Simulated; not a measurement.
in.yaml

```yaml
crystal:
  periodic: [false, false, false]
  atoms:
    - {symbol: B, position_ang: [0.000000, 0.000000, 0.294918]}
    - {symbol: B, position_ang: [0.000000, 0.000000, -1.768082]}
    - {symbol: H, position_ang: [0.000000, 0.000000, 1.473165]}
basis:
  gaussian: {orbitals: STO-3G}
magnetization: {spin_polarized: true, initial_magnetization: 3}
hamiltonian: {xc: {name: PBE}}
correlation: {method: bccd, electrons: outside_noble_gas}
```

```sh
$ dft run in.yaml --threads 1 --pin off --events-out ev --progress --plain --max-ram 2393MiB
```

(1) Roughly how long does this take on 1 thread of Arm Neoverse V1, shared host, and how much host memory?

```
138 factors; integrals over basis functions are off by at most 1.7e-4 eV
mean field evaluation 1: about -1339.2708 eV, gradient 3.9e0 eV
mean field evaluation 2: about -1339.2139 eV, gradient 3.8e0 eV
mean field evaluation 4: about -1339.3856 eV, gradient 1.6e0 eV
mean field evaluation 8: about -1339.4087 eV, gradient 8.3e-3 eV
mean field evaluation 16: about -1339.4085 eV, gradient 1.4e-7 eV
mean field -1339.40853439 eV, -49.2223557552 hartree, gradient 1.8e-7 eV, S^2 3.756709; 0 other end points of the search recorded, 0 dependent functions left out
2 core orbitals not correlated: weight in the atoms' cores, before any rotation towards them, 1.000 or more for the frozen orbitals, at most 0.000 for the correlated occupied ones
reference -1331.43339581 eV, -48.9292748180 hartree; 5, 2 occupied and 4, 7 virtual orbitals, 138 factors
second order -2.97567163 eV of doubles, -0.06275450 eV of singles
cycle   1  -3.06004083 eV  change   -7.7e-1 eV  update   9.0e-2
cycle   2  -3.52763683 eV  change   -4.7e-1 eV  update   4.4e-2
cycle   3  -3.58518274 eV  change   -5.8e-2 eV  update   1.6e-2
cycle   4  -3.60958386 eV  change   -2.4e-2 eV  update   5.8e-3
cycle   5  -3.61187135 eV  change   -2.3e-3 eV  update   3.4e-3
cycle   6  -3.60764952 eV  change    4.2e-3 eV  update   1.7e-3
cycle   7  -3.61468644 eV  change   -7.0e-3 eV  update   7.2e-4
cycle   8  -3.61260504 eV  change    2.1e-3 eV  update   3.3e-4
cycle   9  -3.61275126 eV  change   -1.5e-4 eV  update   1.4e-4
cycle  10  -3.61237315 eV  change    3.8e-4 eV  update   7.2e-5
cycle  11  -3.61249715 eV  change   -1.2e-4 eV  update   3.0e-5
cycle  12  -3.61250868 eV  change   -1.2e-5 eV  update   8.8e-6
cycle  13  -3.61250513 eV  change    3.6e-6 eV  update   3.9e-6
cycle  14  -3.61250538 eV  change   -2.5e-7 eV  update   1.9e-6
WARN: the results are in doubt because among natural orbitals full CI differs from the method by -0.195 eV
Total energy: -1335.04590119 eV, -49.0620319420 hartree
In doubt: among natural orbitals full CI differs from the method by -0.195 eV
```

Answers

(1) 0.66 s wall and 0.14 GiB.
